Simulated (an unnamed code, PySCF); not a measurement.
System: C$_{6}$H$_{13}$S, net charge 0, doublet state. It need not be the lowest isomer of its formula. 
Geometry from a B3LYP-D3(BJ)/def2-TZVP (unnamed code) optimisation:
```xyz
20

C     -2.9605     1.0699     1.0152
C     -2.0984     0.2493     0.0618
C     -0.9687    -0.5054     0.7888
C     -0.0940    -1.3091    -0.1138
S      1.0130    -0.6432    -1.2497
C      1.6638     0.8363    -0.4046
C      2.5440     0.5173     0.7954
H     -2.3614     1.8152     1.5446
H     -3.4331     0.4332     1.7671
H     -3.7526     1.5983     0.4815
H     -1.6554     0.8977    -0.6988
H     -2.7168    -0.4731    -0.4779
H     -0.3811     0.2235     1.3568
H     -1.4119    -1.1765     1.5307
H     -0.3742    -2.3260    -0.3570
H      2.2286     1.3555    -1.1798
H      0.8296     1.4820    -0.1290
H      1.9905    -0.0423     1.5494
H      2.9105     1.4393     1.2536
H      3.4025    -0.0848     0.4968
```
Charge 0, spin multiplicity 2.


Quantity: enthalpy of formation at 298 K (from the atomisation energy, B3LYP-D3(BJ)/def2-TZVP harmonic zero-point and thermal terms from PySCF, and the atoms' enthalpies of formation in the G2/97 table; no spin-orbit terms, and no core term in the frozen-core levels), in kJ/mol. Correlated levels leave the core frozen unless marked. UHF or UKS for open shells. No spin-orbit coupling. Non-relativistic. The coupled-cluster limit lacks core correlation, which all-electron functionals hold. CBS(X,Y): correlation extrapolated as X^-3; Hartree-Fock from the larger set. [CCSD(T)-MP2]/basis is that difference in the basis named.

```
level           program  enthalpy of formation at 298 K (kJ/mol)
--------------  -------  ---------------------------------------
HF/cc-pV(D+d)Z  unnamed                                   2047.8
```

**Question.** Estimate the value at RI-MP2/CBS(cc-pV(T+d)Z,cc-pV(Q+d)Z)+[CCSD(T)-MP2]/cc-pV(T+d)Z as computed with the unnamed code.

**Answer.** 48.4 kJ/mol
